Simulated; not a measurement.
C3H8OS, SMILES `COCSC`, relaxed with RKS PBE0-D4/def2-TZVP from a PBE-D4/def2-SVP geometry. The force threshold is 0.005 eV/Å; the program also tests the step.

Total charge 0; spin multiplicity 1.

Start:

```xyz
13

C     0.226    1.872    0.528
O     0.117    1.056   -0.625
C     0.955   -0.062   -0.609
S     0.524   -1.354    0.636
C    -1.117   -1.802   -0.018
H     1.252    2.303    0.628
H    -0.001    1.296    1.454
H    -0.501    2.698    0.416
H     0.903   -0.511   -1.621
H     2.017    0.199   -0.379
H    -1.621   -2.427    0.744
H    -1.716   -0.887   -0.191
H    -1.036   -2.380   -0.962
```

| step | energy (eV) | largest force (eV/Å) | largest move (Å) |
| --- | --- | --- | --- |
| 1 | -16116.1492 | 0.663 | 0.000 |
| 2 | -16116.2057 | 0.291 | 0.035 |
| 3 | -16116.2143 | 0.126 | 0.029 |
| 4 | -16116.2153 | 0.051 | 0.030 |
| 5 | -16116.2158 | 0.028 | 0.030 |
| 6 | -16116.2158 | 0.016 | 0.009 |
| 7 | -16116.2159 | 0.007 | 0.012 |
| 8 | -16116.2160 | 0.008 | 0.014 |
| 9 | -16116.2160 | 0.003 | 0.004 |

End:

```xyz
13

C     0.253    1.895    0.517
O     0.105    1.061   -0.607
C     0.920   -0.068   -0.577
S     0.473   -1.318    0.651
C    -1.115   -1.820   -0.027
H     1.284    2.266    0.598
H    -0.005    1.368    1.442
H    -0.421    2.740    0.379
H     0.867   -0.515   -1.571
H     1.965    0.191   -0.355
H    -1.551   -2.539    0.667
H    -1.781   -0.962   -0.116
H    -0.993   -2.298   -1.001
```

It took 33 s on 4 threads of a server CPU on a shared host, with 0.56 GiB of host memory at the peak.

Hardware for the timed run behind this: 4 threads of Arm Neoverse V1. The machine was shared, and the program was a development build.
